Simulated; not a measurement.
# Molecular dynamics of C$_{2}$H$_{4}$F$_{2}$S

Input:

```yaml
crystal:
  periodic: [false, false, false]
  atoms:
    - { symbol: C, position_ang: [-0.51563, -0.816229, -0.271301] }
    - { symbol: C, position_ang: [0.567035, 0.22002, -0.146178] }
    - { symbol: F, position_ang: [1.511152, -0.203877, 0.812915] }
    - { symbol: F, position_ang: [1.244901, 0.349082, -1.371625] }
    - { symbol: S, position_ang: [-0.002441, 1.977637, 0.292509] }
    - { symbol: H, position_ang: [-1.050015, -0.928616, 0.67446] }
    - { symbol: H, position_ang: [-0.058584, -1.774148, -0.537016] }
    - { symbol: H, position_ang: [-1.223356, -0.525143, -1.048906] }
    - { symbol: H, position_ang: [-0.384562, 1.654874, 1.578041] }
basis:
  gaussian: { orbitals: "6-31G" }
hamiltonian:
  xc: b3lyp
md:
  timestep: 0.5
  n_steps: 150
  ensemble: nve
  temperature: 700.0
  initial_velocities: maxwell_boltzmann
  seed: 181040
scf:
  lower_state_search: "off"
```

Run as:

```bash
$ dft run input.yaml --threads 1 --pin off --max-ram 2048MiB --backend cpu --events-out ev --progress --plain --runs-dir out
```

It starts from a relaxed structure.

Output, in part (one step line in 2, the closing report, with atoms numbered from 0):

```
md step     0: t =     0.00 fs  T =   700.0 K  F+E_penalty+E_count = -18405.58779957 eV  E_kin = 0.633374 eV  conserved = -18404.95442557 eV  (13 SCF iters)
md step     2: t =     1.00 fs  T =   660.4 K  F+E_penalty+E_count = -18405.55140372 eV  E_kin = 0.597512 eV  conserved = -18404.95389201 eV  (19 SCF iters)
md step     4: t =     2.00 fs  T =   577.6 K  F+E_penalty+E_count = -18405.47536444 eV  E_kin = 0.522607 eV  conserved = -18404.95275768 eV  (20 SCF iters)
md step     6: t =     3.00 fs  T =   520.0 K  F+E_penalty+E_count = -18405.42318524 eV  E_kin = 0.470540 eV  conserved = -18404.95264565 eV  (20 SCF iters)
md step     8: t =     4.00 fs  T =   497.3 K  F+E_penalty+E_count = -18405.40336451 eV  E_kin = 0.449942 eV  conserved = -18404.95342247 eV  (20 SCF iters)
md step    10: t =     5.00 fs  T =   464.7 K  F+E_penalty+E_count = -18405.37414448 eV  E_kin = 0.420437 eV  conserved = -18404.95370744 eV  (20 SCF iters)
md step    12: t =     6.00 fs  T =   402.2 K  F+E_penalty+E_count = -18405.31715842 eV  E_kin = 0.363905 eV  conserved = -18404.95325296 eV  (20 SCF iters)
md step    14: t =     7.00 fs  T =   337.3 K  F+E_penalty+E_count = -18405.25779358 eV  E_kin = 0.305228 eV  conserved = -18404.95256553 eV  (20 SCF iters)
md step    16: t =     8.00 fs  T =   313.8 K  F+E_penalty+E_count = -18405.23626406 eV  E_kin = 0.283974 eV  conserved = -18404.95229005 eV  (20 SCF iters)
md step    18: t =     9.00 fs  T =   347.9 K  F+E_penalty+E_count = -18405.26765048 eV  E_kin = 0.314829 eV  conserved = -18404.95282135 eV  (20 SCF iters)
md step    20: t =    10.00 fs  T =   405.2 K  F+E_penalty+E_count = -18405.32039636 eV  E_kin = 0.366667 eV  conserved = -18404.95372969 eV  (20 SCF iters)
md step    22: t =    11.00 fs  T =   428.8 K  F+E_penalty+E_count = -18405.34211724 eV  E_kin = 0.388004 eV  conserved = -18404.95411289 eV  (20 SCF iters)
md step    24: t =    12.00 fs  T =   397.0 K  F+E_penalty+E_count = -18405.31267520 eV  E_kin = 0.359221 eV  conserved = -18404.95345437 eV  (20 SCF iters)
md step    26: t =    13.00 fs  T =   351.7 K  F+E_penalty+E_count = -18405.27081976 eV  E_kin = 0.318259 eV  conserved = -18404.95256096 eV  (19 SCF iters)
md step    28: t =    14.00 fs  T =   345.4 K  F+E_penalty+E_count = -18405.26539229 eV  E_kin = 0.312569 eV  conserved = -18404.95282348 eV  (19 SCF iters)
md step    30: t =    15.00 fs  T =   364.1 K  F+E_penalty+E_count = -18405.28310067 eV  E_kin = 0.329444 eV  conserved = -18404.95365649 eV  (19 SCF iters)
md step    32: t =    16.00 fs  T =   357.3 K  F+E_penalty+E_count = -18405.27709598 eV  E_kin = 0.323314 eV  conserved = -18404.95378216 eV  (19 SCF iters)
md step    34: t =    17.00 fs  T =   314.0 K  F+E_penalty+E_count = -18405.23735276 eV  E_kin = 0.284153 eV  conserved = -18404.95319934 eV  (19 SCF iters)
md step    36: t =    18.00 fs  T =   270.1 K  F+E_penalty+E_count = -18405.19695026 eV  E_kin = 0.244430 eV  conserved = -18404.95252043 eV  (19 SCF iters)
md step    38: t =    19.00 fs  T =   268.5 K  F+E_penalty+E_count = -18405.19539826 eV  E_kin = 0.242960 eV  conserved = -18404.95243875 eV  (19 SCF iters)
md step    40: t =    20.00 fs  T =   313.0 K  F+E_penalty+E_count = -18405.23640671 eV  E_kin = 0.283217 eV  conserved = -18404.95319010 eV  (19 SCF iters)
md step    42: t =    21.00 fs  T =   355.8 K  F+E_penalty+E_count = -18405.27602571 eV  E_kin = 0.321975 eV  conserved = -18404.95405111 eV  (19 SCF iters)
md step    44: t =    22.00 fs  T =   344.9 K  F+E_penalty+E_count = -18405.26599768 eV  E_kin = 0.312028 eV  conserved = -18404.95396926 eV  (19 SCF iters)
md step    46: t =    23.00 fs  T =   288.3 K  F+E_penalty+E_count = -18405.21378027 eV  E_kin = 0.260883 eV  conserved = -18404.95289774 eV  (19 SCF iters)
md step    48: t =    24.00 fs  T =   251.2 K  F+E_penalty+E_count = -18405.17969203 eV  E_kin = 0.227255 eV  conserved = -18404.95243682 eV  (19 SCF iters)
md step    50: t =    25.00 fs  T =   261.1 K  F+E_penalty+E_count = -18405.18946617 eV  E_kin = 0.236220 eV  conserved = -18404.95324641 eV  (19 SCF iters)
md step    52: t =    26.00 fs  T =   271.8 K  F+E_penalty+E_count = -18405.19975611 eV  E_kin = 0.245906 eV  conserved = -18404.95385004 eV  (19 SCF iters)
md step    54: t =    27.00 fs  T =   244.0 K  F+E_penalty+E_count = -18405.17431307 eV  E_kin = 0.220808 eV  conserved = -18404.95350548 eV  (19 SCF iters)
md step    56: t =    28.00 fs  T =   197.3 K  F+E_penalty+E_count = -18405.13122754 eV  E_kin = 0.178537 eV  conserved = -18404.95269047 eV  (19 SCF iters)
md step    58: t =    29.00 fs  T =   183.5 K  F+E_penalty+E_count = -18405.11822866 eV  E_kin = 0.166019 eV  conserved = -18404.95220955 eV  (19 SCF iters)
md step    60: t =    30.00 fs  T =   232.5 K  F+E_penalty+E_count = -18405.16300104 eV  E_kin = 0.210378 eV  conserved = -18404.95262277 eV  (19 SCF iters)
md step    62: t =    31.00 fs  T =   317.7 K  F+E_penalty+E_count = -18405.24104446 eV  E_kin = 0.287476 eV  conserved = -18404.95356843 eV  (19 SCF iters)
md step    64: t =    32.00 fs  T =   379.1 K  F+E_penalty+E_count = -18405.29712426 eV  E_kin = 0.343010 eV  conserved = -18404.95411455 eV  (19 SCF iters)
md step    66: t =    33.00 fs  T =   383.8 K  F+E_penalty+E_count = -18405.30093922 eV  E_kin = 0.347315 eV  conserved = -18404.95362413 eV  (19 SCF iters)
md step    68: t =    34.00 fs  T =   364.4 K  F+E_penalty+E_count = -18405.28235700 eV  E_kin = 0.329682 eV  conserved = -18404.95267497 eV  (19 SCF iters)
md step    70: t =    35.00 fs  T =   376.6 K  F+E_penalty+E_count = -18405.29352465 eV  E_kin = 0.340715 eV  conserved = -18404.95280962 eV  (19 SCF iters)
md step    72: t =    36.00 fs  T =   413.0 K  F+E_penalty+E_count = -18405.32749809 eV  E_kin = 0.373735 eV  conserved = -18404.95376292 eV  (19 SCF iters)
md step    74: t =    37.00 fs  T =   417.0 K  F+E_penalty+E_count = -18405.33135221 eV  E_kin = 0.377323 eV  conserved = -18404.95402887 eV  (19 SCF iters)
md step    76: t =    38.00 fs  T =   369.0 K  F+E_penalty+E_count = -18405.28731577 eV  E_kin = 0.333913 eV  conserved = -18404.95340309 eV  (20 SCF iters)
md step    78: t =    39.00 fs  T =   307.1 K  F+E_penalty+E_count = -18405.23051719 eV  E_kin = 0.277910 eV  conserved = -18404.95260681 eV  (20 SCF iters)
md step    80: t =    40.00 fs  T =   281.9 K  F+E_penalty+E_count = -18405.20750406 eV  E_kin = 0.255080 eV  conserved = -18404.95242363 eV  (20 SCF iters)
md step    82: t =    41.00 fs  T =   304.8 K  F+E_penalty+E_count = -18405.22886015 eV  E_kin = 0.275808 eV  conserved = -18404.95305253 eV  (19 SCF iters)
md step    84: t =    42.00 fs  T =   335.9 K  F+E_penalty+E_count = -18405.25778092 eV  E_kin = 0.303901 eV  conserved = -18404.95388028 eV  (19 SCF iters)
md step    86: t =    43.00 fs  T =   323.7 K  F+E_penalty+E_count = -18405.24691888 eV  E_kin = 0.292896 eV  conserved = -18404.95402326 eV  (19 SCF iters)
md step    88: t =    44.00 fs  T =   263.6 K  F+E_penalty+E_count = -18405.19162891 eV  E_kin = 0.238527 eV  conserved = -18404.95310189 eV  (19 SCF iters)
md step    90: t =    45.00 fs  T =   214.1 K  F+E_penalty+E_count = -18405.14605889 eV  E_kin = 0.193725 eV  conserved = -18404.95233359 eV  (19 SCF iters)
md step    92: t =    46.00 fs  T =   219.9 K  F+E_penalty+E_count = -18405.15202281 eV  E_kin = 0.199004 eV  conserved = -18404.95301887 eV  (19 SCF iters)
md step    94: t =    47.00 fs  T =   241.8 K  F+E_penalty+E_count = -18405.17274516 eV  E_kin = 0.218819 eV  conserved = -18404.95392607 eV  (19 SCF iters)
md step    96: t =    48.00 fs  T =   223.1 K  F+E_penalty+E_count = -18405.15566347 eV  E_kin = 0.201903 eV  conserved = -18404.95376086 eV  (19 SCF iters)
md step    98: t =    49.00 fs  T =   170.6 K  F+E_penalty+E_count = -18405.10723441 eV  E_kin = 0.154367 eV  conserved = -18404.95286743 eV  (19 SCF iters)
md step   100: t =    50.00 fs  T =   139.7 K  F+E_penalty+E_count = -18405.07858911 eV  E_kin = 0.126364 eV  conserved = -18404.95222473 eV  (19 SCF iters)
md step   102: t =    51.00 fs  T =   170.6 K  F+E_penalty+E_count = -18405.10688735 eV  E_kin = 0.154362 eV  conserved = -18404.95252498 eV  (20 SCF iters)
md step   104: t =    52.00 fs  T =   244.4 K  F+E_penalty+E_count = -18405.17458325 eV  E_kin = 0.221125 eV  conserved = -18404.95345801 eV  (20 SCF iters)
md step   106: t =    53.00 fs  T =   301.7 K  F+E_penalty+E_count = -18405.22706621 eV  E_kin = 0.272946 eV  conserved = -18404.95412069 eV  (20 SCF iters)
md step   108: t =    54.00 fs  T =   302.2 K  F+E_penalty+E_count = -18405.22719185 eV  E_kin = 0.273400 eV  conserved = -18404.95379162 eV  (20 SCF iters)
md step   110: t =    55.00 fs  T =   270.4 K  F+E_penalty+E_count = -18405.19737277 eV  E_kin = 0.244653 eV  conserved = -18404.95271965 eV  (20 SCF iters)
md step   112: t =    56.00 fs  T =   271.1 K  F+E_penalty+E_count = -18405.19787311 eV  E_kin = 0.245304 eV  conserved = -18404.95256861 eV  (20 SCF iters)
md step   114: t =    57.00 fs  T =   312.7 K  F+E_penalty+E_count = -18405.23652638 eV  E_kin = 0.282896 eV  conserved = -18404.95362997 eV  (20 SCF iters)
md step   116: t =    58.00 fs  T =   331.8 K  F+E_penalty+E_count = -18405.25438838 eV  E_kin = 0.300212 eV  conserved = -18404.95417588 eV  (20 SCF iters)
md step   118: t =    59.00 fs  T =   290.9 K  F+E_penalty+E_count = -18405.21681345 eV  E_kin = 0.263192 eV  conserved = -18404.95362113 eV  (20 SCF iters)
md step   120: t =    60.00 fs  T =   221.4 K  F+E_penalty+E_count = -18405.15302818 eV  E_kin = 0.200342 eV  conserved = -18404.95268650 eV  (19 SCF iters)
md step   122: t =    61.00 fs  T =   182.3 K  F+E_penalty+E_count = -18405.11723003 eV  E_kin = 0.164966 eV  conserved = -18404.95226421 eV  (19 SCF iters)
md step   124: t =    62.00 fs  T =   200.7 K  F+E_penalty+E_count = -18405.13432790 eV  E_kin = 0.181615 eV  conserved = -18404.95271277 eV  (19 SCF iters)
md step   126: t =    63.00 fs  T =   248.3 K  F+E_penalty+E_count = -18405.17821907 eV  E_kin = 0.224663 eV  conserved = -18404.95355561 eV  (20 SCF iters)
md step   128: t =    64.00 fs  T =   272.1 K  F+E_penalty+E_count = -18405.20012996 eV  E_kin = 0.246205 eV  conserved = -18404.95392507 eV  (18 SCF iters)
md step   130: t =    65.00 fs  T =   252.6 K  F+E_penalty+E_count = -18405.18174246 eV  E_kin = 0.228514 eV  conserved = -18404.95322853 eV  (18 SCF iters)
md step   132: t =    66.00 fs  T =   235.1 K  F+E_penalty+E_count = -18405.16506284 eV  E_kin = 0.212719 eV  conserved = -18404.95234401 eV  (19 SCF iters)
md step   134: t =    67.00 fs  T =   270.8 K  F+E_penalty+E_count = -18405.19792480 eV  E_kin = 0.245070 eV  conserved = -18404.95285475 eV  (21 SCF iters)
md step   136: t =    68.00 fs  T =   330.1 K  F+E_penalty+E_count = -18405.25256910 eV  E_kin = 0.298642 eV  conserved = -18404.95392667 eV  (21 SCF iters)
md step   138: t =    69.00 fs  T =   346.8 K  F+E_penalty+E_count = -18405.26781792 eV  E_kin = 0.313812 eV  conserved = -18404.95400634 eV  (21 SCF iters)
md step   140: t =    70.00 fs  T =   311.7 K  F+E_penalty+E_count = -18405.23522380 eV  E_kin = 0.281988 eV  conserved = -18404.95323620 eV  (21 SCF iters)
md step   142: t =    71.00 fs  T =   271.1 K  F+E_penalty+E_count = -18405.19782375 eV  E_kin = 0.245285 eV  conserved = -18404.95253836 eV  (21 SCF iters)
md step   144: t =    72.00 fs  T =   269.7 K  F+E_penalty+E_count = -18405.19658667 eV  E_kin = 0.244025 eV  conserved = -18404.95256150 eV  (21 SCF iters)
md step   146: t =    73.00 fs  T =   306.9 K  F+E_penalty+E_count = -18405.23091041 eV  E_kin = 0.277730 eV  conserved = -18404.95318080 eV  (21 SCF iters)
md step   148: t =    74.00 fs  T =   343.5 K  F+E_penalty+E_count = -18405.26457748 eV  E_kin = 0.310791 eV  conserved = -18404.95378691 eV  (21 SCF iters)
md step   150: t =    75.00 fs  T =   341.9 K  F+E_penalty+E_count = -18405.26306031 eV  E_kin = 0.309340 eV  conserved = -18404.95372061 eV  (21 SCF iters)
Total energy: -18405.26324679 eV, -676.3809487841 hartree
Atom 0 at    -0.480594    -0.872266    -0.268656 Å, force    -0.732053     1.223768     0.505179 eV/Å
Atom 1 at     0.561879     0.200983    -0.094000 Å, force     0.491349     0.487247    -1.726004 eV/Å
Atom 2 at     1.466761    -0.239315     0.863583 Å, force     0.533796     0.388763     0.223229 eV/Å
Atom 3 at     1.258487     0.347900    -1.385467 Å, force    -0.296577    -0.104581     1.462134 eV/Å
Atom 4 at     0.003444     2.026261     0.254053 Å, force     0.044922    -0.814760     0.305640 eV/Å
Atom 5 at    -0.094178    -1.787347     0.162600 Å, force    -0.259167    -0.268290     0.301097 eV/Å
Atom 6 at    -0.632078    -1.017905    -1.321867 Å, force    -0.305436    -0.057959    -0.597311 eV/Å
Atom 7 at    -1.417709    -0.479849     0.186284 Å, force     0.371907    -0.926129    -0.153032 eV/Å
Atom 8 at    -0.535147     1.750330     1.515341 Å, force     0.151260     0.071942    -0.320932 eV/Å
Dipole moment:    -0.529703    -0.289729     0.259054 e Å
```

The run went to its last step. The conserved energy stayed within 0.25 meV per atom of its start (net change 0.078 meV per atom), so the integration is sound. A run of 0.075 ps of so small a system gives no equilibrium averages. Limits of this set-up: no polarisation functions.

The same pairs are bonded in the first frame and the last. Pairs count as bonded within 1.25 times the sum of covalent radii (0.12 Å more for H–H).

Last frame:

```xyz
9
Properties=species:S:1:pos:R:3
C -0.481 -0.872 -0.269
C 0.562 0.201 -0.094
F 1.467 -0.239 0.864
F 1.258 0.348 -1.385
S 0.003 2.026 0.254
H -0.094 -1.787 0.163
H -0.632 -1.018 -1.322
H -1.418 -0.480 0.186
H -0.535 1.750 1.515
```

Run time: 2.8 min on 1 CPU thread of a shared host.
